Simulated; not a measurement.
The input, for the program:

```yaml
crystal:
  periodic: [false, false, false]
  atoms:
    - {symbol: Ti, position_ang: [0.000300, 0.002749, 0.444890]}
    - {symbol: C, position_ang: [-0.000533, -0.013393, -1.427325]}
    - {symbol: H, position_ang: [0.047431, -0.866566, -2.074734]}
    - {symbol: H, position_ang: [-0.055346, 0.895586, -2.044932]}
basis:
  gaussian: {orbitals: def2-SVP}
total_charge: 1
magnetization: {spin_polarized: true, initial_magnetization: 1}
correlation: {method: ccsdt_q, electrons: outside_noble_gas}
```

```sh
$ dft run in.yaml --threads 1 --pin off --events-out ev --progress --plain --max-ram 2393MiB
```

The program prints:

```
1076 factors; integrals over basis functions are off by at most 2.0e-7 eV
mean field evaluation 1: about -24113.1963 eV, gradient 5.2e1 eV
mean field evaluation 2: about -24113.2578 eV, gradient 5.2e1 eV
mean field evaluation 4: about -24132.2462 eV, gradient 1.4e1 eV
mean field evaluation 8: about -24134.2965 eV, gradient 1.5e0 eV
mean field evaluation 16: about -24136.7579 eV, gradient 8.3e-2 eV
mean field evaluation 32: about -24047.8980 eV, gradient 1.1e2 eV
mean field evaluation 64: about -24136.1196 eV, gradient 1.4e-2 eV
mean field evaluation 96: about -24136.7687 eV, gradient 2.8e-1 eV
mean field evaluation 128: about -24136.7858 eV, gradient 1.9e-1 eV
mean field evaluation 160: about -24136.7869 eV, gradient 5.9e-1 eV
...
cycle  43  -6.19760165 eV  change    2.4e-6 eV  update   4.2e-6
cycle  44  -6.19760182 eV  change   -1.8e-7 eV  update   3.6e-6
cycle  45  -6.19760164 eV  change    1.8e-7 eV  update   3.1e-6
cycle  46  -6.19760259 eV  change   -9.4e-7 eV  update   2.5e-6
cycle  47  -6.19760365 eV  change   -1.1e-6 eV  update   2.1e-6
cycle  48  -6.19760510 eV  change   -1.5e-6 eV  update   1.6e-6
cycle  49  -6.19760729 eV  change   -2.2e-6 eV  update   1.2e-6
cycle  50  -6.19760839 eV  change   -1.1e-6 eV  update   8.2e-7
cycle  51  -6.19760968 eV  change   -1.3e-6 eV  update   6.3e-7
cycle  52  -6.19761001 eV  change   -3.3e-7 eV  update   4.3e-7
perturbative correction -0.07519787 eV, -0.0027634709 hartree
Total energy: -24142.39239105 eV, -887.2165560696 hartree
```

Ran on 1 thread of Arm Neoverse V1, shared host: 3.3 min wall, 0.4 GiB peak host memory.
